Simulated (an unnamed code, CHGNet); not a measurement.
**Formation enthalpy of 1T (CdI2-type) TiTe2 at several levels of theory**

No measured value is used here.

| level (code) | value (eV/atom) |
|---|---|
| CHGNet-r²SCAN | -0.864 |
| LDA (unnamed code) | -0.732 |
| BLYP (unnamed code) | -0.724 |
| PBE (unnamed code) | -0.702 |
| revPBE (unnamed code) | -0.720 |
| PBE-D3(BJ) (unnamed code) | -0.703 |
| PBE-D4 (unnamed code) | -0.733 |
| rVV10 (unnamed code) | -0.648 |
| r²SCAN (unnamed code) | -0.833 |
| r²SCAN+rVV10 (unnamed code) | -0.837 |
| HSE06 (unnamed code) | -0.844 |
| PBE0 (unnamed code) | -0.841 |

Density-functional levels without +SOC have no spin–orbit coupling, which shifts binding energies of heavy elements. CHGNet-r²SCAN: the relaxed cell is the same 1T structure with its layers further apart (c = 7.4 Å, against 6.9 Å in r²SCAN). LDA: LDA has no dispersion term either, though it tends to give short spacings of layers, chains or molecules. BLYP, revPBE: an element that serves as reference has a cell well above its measured volume. BLYP, PBE, revPBE, r²SCAN, HSE06, PBE0: the cell comes from a level without a dispersion term, which matters for the spacing of layers, chains or molecules. BLYP, revPBE: the layers of TiTe2 have drifted far apart in the relaxed cell (c = 11.5 Å in BLYP and 9.7 Å in revPBE, against 6.9 Å in PBE), so these values are for nearly unbound layers, not for the real crystal's spacing. HSE06, PBE0: exact exchange on metals is sensitive to the k mesh and can open a false gap. HSE06: the run warned that the count of filled bands differs between k points. Each level is taken at its own relaxed cell. Cutoffs and k meshes differ between the levels. The unnamed code's density-functional and Hartree–Fock values are scalar-relativistic unless marked +SOC, with PAW data made under PBE.

Machine-learned potentials (CHGNet-r²SCAN) are trained on DFT data: a solid inside that data is no test of them.

The unnamed code is a program for electronic structure.
